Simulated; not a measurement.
Ideal-gas functions of `C[SiH2]Cl` at 298.15 K and 1 bar, from a frequency run at PBE0-D4/def2-TZVP.

Molar mass 80.59 g/mol, point group Cs (symmetry number 1), electronic degeneracy 1, moments of inertia 31.452, 131.335, 153.71 u Å². Harmonic wavenumbers (cm⁻¹, unscaled): 164, 198, 492, 528, 678, 699, 755, 883, 910, 959, 1278, 1442, 1448, 2235, 2240, 3053, 3137, 3149.

Use S(trans) = R[1.5 ln M + 2.5 ln T − 1.1517]; rotational temperatures θ = 24.2544 K / I; S(rot) = R[ln(√π/σ · √(T³/θAθBθC)) + 1.5]; for each mode x = 1.438777 ν̃/T, S = R[x/(eˣ − 1) − ln(1 − e⁻ˣ)] and H = RT x/(eˣ − 1); 1 cm⁻¹ = 0.0119627 kJ/mol; R = 8.31446 J/(mol·K).

Q: By hand: the entropy, in J/(mol·K).

A: Translation 163.6. Rotation: θ = 0.7712, 0.1847, 0.1578 K, giving 104.1. Vibration, mode by mode: 10.47, 9.00, 2.84, 2.48, 1.39, 1.29, 1.03, 0.63, 0.56, 0.46, 0.13, 0.06, 0.06, 0.00, 0.00, 0.00, 0.00, 0.00, in all 30.4. Electronic 0.0. Sum 298.1 J/(mol·K).

Q: By hand: H − E and G − E in kJ/mol, counted from the electronic energy.

A: Zero-point energy ½ × 24248 × 0.0119627 = 145.0; thermal vibration 5.6; translation, rotation and pV give 4 RT = 9.9. H − E = 160.5 kJ/mol, and G − E = 160.5 − 298.15 × 298.1/1000 = 71.6 kJ/mol.

Vibration gives 10 % of the entropy.

Wall-clock times of runs on this molecule (8 atoms): PBE0-D4/def2-TZVP relaxation, 17 s; PBE0-D4/def2-TZVP vibrational analysis, 74 s. They ran on 2 threads (processor not recorded). The program was a development build.
